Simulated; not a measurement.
Input file for the program: R-CCSD(T)/cc-pVTZ on CH2O (SMILES C=O), 2S+1 = 1, a spin state set in the input, which need not be the lowest.

Input:
```yaml
crystal:
  periodic: [false, false, false]
  atoms:
    - {symbol: C, position_ang: [-0.51670530, 0.09829819, 0.00047900]}
    - {symbol: O, position_ang: [0.66102864, -0.12575431, -0.00061280]}
    - {symbol: H, position_ang: [-1.26944100, -0.71409007, 0.00072611]}
    - {symbol: H, position_ang: [-0.91855633, 1.13033542, 0.00130223]}
basis:
  gaussian:
    orbitals: cc-pVTZ
magnetization: {spin_polarized: false}
correlation: {method: ccsd_t, electrons: outside_noble_gas}
scf: {omitted_lower_state_checks: [cluster_reference]}
```

The log:

```
WARN dft: RAYON_NUM_THREADS=2 ignored (pool sized by the plan → 2); use --threads N
Functional definition: HF
these checks for a lower state are left out or cut short: cluster_reference
integrals: 0.07 GiB planned
510 factors; integrals over basis functions are off by at most 1.2e-3 eV
mean field: 0.11 GiB planned
mean field evaluation 1: about -3097.7596 eV, gradient 3.1e1 eV
mean field evaluation 2: about -3097.7604 eV, gradient 3.1e1 eV
mean field evaluation 4: about -3099.6793 eV, gradient 2.3e0 eV
mean field evaluation 8: about -3099.7057 eV, gradient 1.1e-1 eV
mean field -3099.70578808 eV, -113.9120866558 hartree, gradient 2.1e-6 eV, S^2 0.000000; 0 other end points of the search recorded, 0 dependent functions left out
2 core orbitals not correlated
reference -3099.70578808 eV, -113.9120866558 hartree; 6, 6 occupied and 80, 80 virtual orbitals, 510 factors
second order -10.74505256 eV of doubles, -0.00000000 eV of singles
coupled cluster: 0.19 GiB planned
cycle   1  -10.64384942 eV  change    1.0e-1 eV  update   8.1e-2
cycle   2  -10.95117140 eV  change   -3.1e-1 eV  update   2.6e-2
cycle   3  -11.03413202 eV  change   -8.3e-2 eV  update   1.3e-2
cycle   4  -11.02330956 eV  change    1.1e-2 eV  update   3.2e-3
cycle   5  -11.02424494 eV  change   -9.4e-4 eV  update   1.4e-3
cycle   6  -11.02482790 eV  change   -5.8e-4 eV  update   3.8e-4
cycle   7  -11.02460473 eV  change    2.2e-4 eV  update   1.3e-4
cycle   8  -11.02459006 eV  change    1.5e-5 eV  update   4.6e-5
cycle   9  -11.02459307 eV  change   -3.0e-6 eV  update   1.2e-5
perturbative correction -0.44786966 eV, -0.0164589064 hartree
Total energy: -3111.17825080 eV, -114.3336918846 hartree
Checks for a lower state left out: cluster_reference
```

The run converged.

Cost: roughly 1.2 core-seconds.
